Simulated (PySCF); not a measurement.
# Si2⁺ at other levels of theory

Starting from one script, swap the method and compare what comes out for Si2⁺.

Program: PySCF 2.14.0. Level of theory: each script names its method and basis. These are calculated values, not measurements.

7 further runs of the same task are left out: 7 that didn't finish.

## Step 1: Starting geometry

Si2⁺: 2 atoms, charge 1, spin multiplicity 2.

Bond lengths: Si1–Si2 2.330 Å.

## Step 2: The base run

Contents of input.py:

```python
from pyscf import gto, scf, cc

mol = gto.M(
    atom='Si 0 0 0; Si 0 0 2.33',
    basis='def2-svpd',
    charge=1,
    spin=1,
    symmetry=True,
    verbose=3,
)
mf = scf.UHF(mol)
mf.kernel()
mycc = cc.CCSD(mf, frozen=10)
mycc.kernel()
e = mycc.eaccsd(nroots=3)[0]
print('roots (eV) =', (e*27.211386).round(3))
mf.dip_moment()
print('orbital energies (hartree):', [e[max(0, n-3):n+3].round(4) for e, n in zip(mf.mo_energy, mol.nelec)])
```

Run with:

```console
$ OMP_NUM_THREADS=1 python input.py
```

Output:

```text
converged SCF energy = -577.301279322075  <S^2> = 1.8562017  2S+1 = 2.9025517
E(UCCSD) = -577.438950448797  E_corr = -0.1376711267216237
roots (eV) = [-8.093 -7.662 -7.662]

WARN: System has nonzero charge 1; the dipole moment is origin-dependent.
Location of origin: [0. 0. 0.]

Dipole moment(X, Y, Z, Debye):  0.00000,  0.00000,  5.59573
orbital energies (hartree): [array([-0.6904, -0.5373, -0.5373, -0.2453, -0.2036, -0.2036]), array([-0.8804, -0.7227, -0.5799, -0.2194, -0.2194, -0.1365])]
```

Wall time 2.3 s (1 thread of Arm Neoverse V2, shared host); peak memory 0.21 GiB.

Base result: E(SCF) = -577.301279 Eh, E(CCSD) − E(SCF) = -0.13767 Eh, ⟨S²⟩ = 1.856, attachment roots -8.093, -7.662, -7.662 eV.

⟨S²⟩ = 1.86 against 0.75 for a pure state: the determinant is spin-contaminated. The bond length is a typed value, not an optimised one. Positive EA roots mean that the added electron is unbound. The dipole of an ion depends on the origin.

## Step 3: Wb97x (UKS)

Variant 1 changes functional: none (Hartree–Fock) → wb97x; SCF type: UHF → UKS; step after the SCF: eomea → analyze.

Contents of input.py:

```python
from pyscf import gto, dft

mol = gto.M(
    atom='Si 0 0 0; Si 0 0 2.33',
    basis='def2-svpd',
    charge=1,
    spin=1,
    symmetry=True,
    verbose=3,
)
mf = dft.UKS(mol, xc='wb97x')
mf.kernel()
mf.analyze()
print('orbital energies (hartree):', [e[max(0, n-3):n+3].round(4) for e, n in zip(mf.mo_energy, mol.nelec)])
```

Run with:

```console
$ OMP_NUM_THREADS=1 python input.py
```

Output:

```text
converged SCF energy = -578.337687984788  <S^2> = 1.7841041  2S+1 = 2.8524404
TODO: total wave-function symmetry for Dooh
alpha occupancy for each irrep:    A1g E1gx E1gy  A1u E1uy E1ux E2gx E2gy E2uy E2ux
                                     4    1    1    4    2    2    0    0    0    0
beta  occupancy for each irrep:    A1g E1gx E1gy  A1u E1uy E1ux E2gx E2gy E2uy E2ux
                                     5    1    1    4    1    1    0    0    0    0
**** MO energy ****
alpha MO #1 (A1u #1), energy= -66.4154921081599 occ= 1
alpha MO #2 (A1g #1), energy= -66.4154097001921 occ= 1
alpha MO #3 (A1g #2), energy= -5.67753371566705 occ= 1
alpha MO #4 (A1u #2), energy= -5.67747338964289 occ= 1
alpha MO #5 (E1gx #1), energy= -4.03855872774964 occ= 1
alpha MO #6 (E1gy #1), energy= -4.03855872774964 occ= 1
alpha MO #7 (E1uy #1), energy= -4.03854036248208 occ= 1
alpha MO #8 (E1ux #1), energy= -4.03854036248208 occ= 1
alpha MO #9 (A1g #3), energy= -4.03232279350473 occ= 1
alpha MO #10 (A1u #3), energy= -4.03177360378631 occ= 1
alpha MO #11 (A1g #4), energy= -0.890401257989185 occ= 1
alpha MO #12 (A1u #4), energy= -0.689576507829277 occ= 1
alpha MO #13 (E1uy #2), energy= -0.538028661230939 occ= 1
alpha MO #14 (E1ux #2), energy= -0.538028661230939 occ= 1
alpha MO #15 (A1g #5), energy= -0.309677854186755 occ= 0
alpha MO #16 (E1gx #2), energy= -0.234815595097407 occ= 0
alpha MO #17 (E1gy #2), energy= -0.234815595097407 occ= 0
alpha MO #18 (A1u #5), energy= -0.0912463960575889 occ= 0
alpha MO #19 (A1g #6), energy= -0.0747431926625332 occ= 0
alpha MO #20 (E2gx #1), energy= -0.0372066767898638 occ= 0
alpha MO #21 (E2gy #1), energy= -0.0372066767898638 occ= 0
alpha MO #22 (A1u #6), energy= 0.00398527765365497 occ= 0
alpha MO #23 (E1uy #3), energy= 0.0109695838634785 occ= 0
alpha MO #24 (E1ux #3), energy= 0.0109695838634785 occ= 0
alpha MO #25 (A1g #7), energy= 0.0154242545567793 occ= 0
alpha MO #26 (E2uy #1), energy= 0.061920215462126 occ= 0
alpha MO #27 (E2ux #1), energy= 0.061920215462126 occ= 0
alpha MO #28 (E1gx #3), energy= 0.0746013435924312 occ= 0
alpha MO #29 (E1gy #3), energy= 0.0746013435924312 occ= 0
alpha MO #30 (A1u #7), energy= 0.125968961790753 occ= 0
alpha MO #31 (A1g #8), energy= 0.246439855775611 occ= 0
alpha MO #32 (E1uy #4), energy= 0.270458743983223 occ= 0
alpha MO #33 (E1ux #4), energy= 0.270458743983223 occ= 0
alpha MO #34 (A1u #8), energy= 0.318651074932168 occ= 0
alpha MO #35 (A1g #9), energy= 0.351578927740273 occ= 0
alpha MO #36 (E1uy #5), energy= 0.387430479608694 occ= 0
alpha MO #37 (E1ux #5), energy= 0.387430479608694 occ= 0
alpha MO #38 (E2gx #2), energy= 0.418488791654801 occ= 0
alpha MO #39 (E2gy #2), energy= 0.418488791654801 occ= 0
alpha MO #40 (E2uy #2), energy= 0.459661882250337 occ= 0
alpha MO #41 (E2ux #2), energy= 0.459661882250337 occ= 0
alpha MO #42 (E1gx #4), energy= 0.462911062971974 occ= 0
alpha MO #43 (E1gy #4), energy= 0.462911062971974 occ= 0
alpha MO #44 (A1g #10), energy= 0.512181596124863 occ= 0
alpha MO #45 (E1gx #5), energy= 0.532849109541349 occ= 0
alpha MO #46 (E1gy #5), energy= 0.532849109541349 occ= 0
alpha MO #47 (A1u #9), energy= 0.549096961913124 occ= 0
alpha MO #48 (A1u #10), energy= 0.838470231165822 occ= 0
beta  MO #1 (A1u #1), energy= -66.4145923760171 occ= 1
beta  MO #2 (A1g #1), energy= -66.4145095622123 occ= 1
beta  MO #3 (A1g #2), energy= -5.67695330882534 occ= 1
beta  MO #4 (A1u #2), energy= -5.67692574588799 occ= 1
beta  MO #5 (A1g #3), energy= -4.03682493214904 occ= 1
beta  MO #6 (A1u #3), energy= -4.03628455324904 occ= 1
beta  MO #7 (E1gx #1), energy= -4.03481461488573 occ= 1
beta  MO #8 (E1gy #1), energy= -4.03481461488573 occ= 1
beta  MO #9 (E1uy #1), energy= -4.03480794980922 occ= 1
beta  MO #10 (E1ux #1), energy= -4.03480794980922 occ= 1
beta  MO #11 (A1g #4), energy= -0.856089510624443 occ= 1
beta  MO #12 (A1u #4), energy= -0.710252340718484 occ= 1
beta  MO #13 (A1g #5), energy= -0.561218271569888 occ= 1
beta  MO #14 (E1uy #2), energy= -0.290697458633769 occ= 0
beta  MO #15 (E1ux #2), energy= -0.290697458633769 occ= 0
beta  MO #16 (E1gx #2), energy= -0.194101113412846 occ= 0
beta  MO #17 (E1gy #2), energy= -0.194101113412846 occ= 0
beta  MO #18 (A1u #5), energy= -0.0993296392968167 occ= 0
beta  MO #19 (A1g #6), energy= -0.0677003928944409 occ= 0
beta  MO #20 (E2gx #1), energy= -0.0206209064103642 occ= 0
beta  MO #21 (E2gy #1), energy= -0.0206209064103642 occ= 0
beta  MO #22 (A1u #6), energy= -0.0074786288357046 occ= 0
beta  MO #23 (E1uy #3), energy= 0.00670031031133328 occ= 0
beta  MO #24 (E1ux #3), energy= 0.00670031031133328 occ= 0
beta  MO #25 (A1g #7), energy= 0.00874937433867728 occ= 0
beta  MO #26 (E2uy #1), energy= 0.0663890700746475 occ= 0
beta  MO #27 (E2ux #1), energy= 0.0663890700746475 occ= 0
beta  MO #28 (E1gx #3), energy= 0.0841587983089373 occ= 0
beta  MO #29 (E1gy #3), energy= 0.0841587983089373 occ= 0
beta  MO #30 (A1u #7), energy= 0.118400417244347 occ= 0
beta  MO #31 (A1g #8), energy= 0.258440018061095 occ= 0
beta  MO #32 (E1uy #4), energy= 0.268837431429298 occ= 0
beta  MO #33 (E1ux #4), energy= 0.268837431429298 occ= 0
beta  MO #34 (A1u #8), energy= 0.306418817826463 occ= 0
beta  MO #35 (A1g #9), energy= 0.343588731807052 occ= 0
beta  MO #36 (E1uy #5), energy= 0.381900890951718 occ= 0
beta  MO #37 (E1ux #5), energy= 0.381900890951718 occ= 0
beta  MO #38 (E1gx #4), energy= 0.437665570730994 occ= 0
beta  MO #39 (E1gy #4), energy= 0.437665570730994 occ= 0
beta  MO #40 (E2gx #2), energy= 0.46222118544952 occ= 0
beta  MO #41 (E2gy #2), energy= 0.46222118544952 occ= 0
beta  MO #42 (A1g #10), energy= 0.487205442048388 occ= 0
beta  MO #43 (E2uy #2), energy= 0.500347387645129 occ= 0
beta  MO #44 (E2ux #2), energy= 0.500347387645129 occ= 0
beta  MO #45 (A1u #9), energy= 0.533245895485377 occ= 0
beta  MO #46 (E1gx #5), energy= 0.538287354861577 occ= 0
beta  MO #47 (E1gy #5), energy= 0.538287354861577 occ= 0
beta  MO #48 (A1u #10), energy= 0.815934497666315 occ= 0
 ** Mulliken pop alpha/beta on meta-lowdin orthogonal AOs **
 ** Mulliken atomic charges   ( Nelec_alpha | Nelec_beta ) **
charge of  0Si =      0.50000  (     7.00000      6.50000 )
charge of  1Si =      0.50000  (     7.00000      6.50000 )

WARN: System has nonzero charge 1; the dipole moment is origin-dependent.
Location of origin: [0. 0. 0.]

Dipole moment(X, Y, Z, Debye):  0.00000,  0.00000,  5.59573
orbital energies (hartree): [array([-0.6896, -0.538 , -0.538 , -0.3097, -0.2348, -0.2348]), array([-0.8561, -0.7103, -0.5612, -0.2907, -0.2907, -0.1941])]
```

Wall time 2.6 s (1 thread of Arm Neoverse V2, shared host).

This run: E(SCF) = -578.337688 Eh, ⟨S²⟩ = 1.784.

⟨S²⟩ = 1.78 against 0.75 for a pure state: the determinant is spin-contaminated.

## Step 4: Number of roots 1

Variant 2 changes number of roots: 3 → 1.

Changes to input.py since step 2:

```diff
@@ -14,3 +14,3 @@
 mycc.kernel()
-e = mycc.eaccsd(nroots=3)[0]
+e = mycc.eaccsd(nroots=1)[0]
 print('roots (eV) =', (e*27.211386).round(3))
```

Run with:

```console
$ OMP_NUM_THREADS=1 python input.py
```

Output:

```text
converged SCF energy = -577.301279322075  <S^2> = 1.8562017  2S+1 = 2.9025517
E(UCCSD) = -577.438950448797  E_corr = -0.1376711267216237
roots (eV) = -8.093

WARN: System has nonzero charge 1; the dipole moment is origin-dependent.
Location of origin: [0. 0. 0.]

Dipole moment(X, Y, Z, Debye):  0.00000,  0.00000,  5.59573
orbital energies (hartree): [array([-0.6904, -0.5373, -0.5373, -0.2453, -0.2036, -0.2036]), array([-0.8804, -0.7227, -0.5799, -0.2194, -0.2194, -0.1365])]
```

Run time: 2 s. Hardware: 1 thread of Arm Neoverse V2, shared host.

Result: E(SCF) = -577.301279 Eh (no change), E(CCSD) − E(SCF) = -0.13767 Eh, ⟨S²⟩ = 1.856, attachment roots -8.093 eV.

## Step 5: Gradient

Variant 3 changes step after the SCF: eomea → gradient.

Contents of input.py:

```python
from pyscf import gto, scf

mol = gto.M(
    atom='Si 0 0 0; Si 0 0 2.33',
    basis='def2-svpd',
    charge=1,
    spin=1,
    symmetry=True,
    verbose=3,
)
mf = scf.UHF(mol)
mf.kernel()
mf.nuc_grad_method().kernel()
mf.dip_moment()
print('orbital energies (hartree):', [e[max(0, n-3):n+3].round(4) for e, n in zip(mf.mo_energy, mol.nelec)])
```

Run with:

```console
$ OMP_NUM_THREADS=1 python input.py
```

Output:

```text
converged SCF energy = -577.301279322075  <S^2> = 1.8562017  2S+1 = 2.9025517

WARN: Unable to to identify input symmetry using original axes.
Different symmetry axes will be used.

--------------- SymAdaptedUHF gradients ---------------
         x                y                z
0 Si     0.0000000000     0.0000000000    -0.0165924439
1 Si     0.0000000000     0.0000000000     0.0165924439
----------------------------------------------

WARN: System has nonzero charge 1; the dipole moment is origin-dependent.
Location of origin: [0. 0. 0.]

Dipole moment(X, Y, Z, Debye):  0.00000,  0.00000,  5.59573
orbital energies (hartree): [array([-0.6904, -0.5373, -0.5373, -0.2453, -0.2036, -0.2036]), array([-0.8804, -0.7227, -0.5799, -0.2194, -0.2194, -0.1365])]
```

It took 1 s on 1 thread of Arm Neoverse V2, shared host.

Result: E(SCF) = -577.301279 Eh (no change), ⟨S²⟩ = 1.856, gradient on the second atom 0.0166 Eh/bohr.

## Step 6: Polarisability

Variant 4 changes step after the SCF: eomea → polarizability.

Contents of input.py:

```python
from pyscf import gto, scf
from pyscf.prop.polarizability import uhf as pol

mol = gto.M(
    atom='Si 0 0 0; Si 0 0 2.33',
    basis='def2-svpd',
    charge=1,
    spin=1,
    symmetry=True,
    verbose=3,
)
mf = scf.UHF(mol)
mf.kernel()
print('polarizability (a.u.)')
print(pol.Polarizability(mf).polarizability().round(4))
mf.dip_moment()
print('orbital energies (hartree):', [e[max(0, n-3):n+3].round(4) for e, n in zip(mf.mo_energy, mol.nelec)])
```

Run with:

```console
$ OMP_NUM_THREADS=1 python input.py
```

Output:

```text
converged SCF energy = -577.301279322075  <S^2> = 1.8562017  2S+1 = 2.9025517
polarizability (a.u.)
[[41.9998 -0.     -0.    ]
 [-0.     41.9998 -0.    ]
 [-0.     -0.     99.7886]]

WARN: System has nonzero charge 1; the dipole moment is origin-dependent.
Location of origin: [0. 0. 0.]

Dipole moment(X, Y, Z, Debye):  0.00000,  0.00000,  5.59573
orbital energies (hartree): [array([-0.6904, -0.5373, -0.5373, -0.2453, -0.2036, -0.2036]), array([-0.8804, -0.7227, -0.5799, -0.2194, -0.2194, -0.1365])]
```

Wall time 0.82 s (1 thread of Arm Neoverse V2, shared host).

Result: E(SCF) = -577.301279 Eh (no change), ⟨S²⟩ = 1.856, α(xx, yy, zz) = 42.0, 42.0, 99.8 bohr³.

## Step 7: Comparison

| run | E(SCF) (hartree) | from base (eV) | gap, α spin (eV) | after the SCF |
| --- | --- | --- | --- | --- |
| base | -577.301279 | 0 | 7.95 | CCSD correlation -3.746 eV, core frozen, first root -8.09 eV |
| wb97x (UKS) | -578.337688 | not comparable | 6.21 | n/a |
| number of roots 1 | -577.301279 | 0.0000 | 7.95 | CCSD correlation -3.746 eV, core frozen, first root -8.09 eV |
| gradient | -577.301279 | 0.0000 | 7.95 | n/a |
| polarisability | -577.301279 | 0.0000 | 7.95 | mean α 61.3 bohr³ |

Wall time on 1 thread of Arm Neoverse V2, shared host, start-up included: base 2.3 s; wb97x (UKS) 2.6 s; number of roots 1 2 s; gradient 1 s; polarisability 0.82 s.

In words: A lower total energy from another functional means nothing by itself.
